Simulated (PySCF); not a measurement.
PySCF input:

```python
from pyscf import gto, scf, dft

mol = gto.M(
    atom='''
    C    -0.04887922    0.02816407    0.01029449
    O     0.09072173    1.27310310   -0.27738523
    O    -1.23147366   -0.37305957    0.26682771
    H    -1.91131900    0.32935391    0.20573748
    C     1.05439472   -0.94695257    0.03698835
    H     1.93332978   -0.51883307    0.52200439
    H     0.74223535   -1.85924173    0.53822897
    H     1.32196362   -1.18489202   -0.99951600
    H     1.00671254    1.54599575   -0.46569164
    ''',
    basis='def2-tzvpd',
    charge=1,
    spin=0,
    verbose=4,
)

mf = scf.RHF(mol).density_fit(auxbasis='def2-universal-jkfit')
mf.conv_tol = 1e-9
mf.max_cycle = 100
mf.max_memory = 1500
mf.kernel()
if not mf.converged:
    mf = mf.newton()
    mf.kernel(mf.make_rdm1())
mf.analyze()
```

Q: Predict the final energy.

A: -228.23195 Eh (HF/def2-TZVPD).
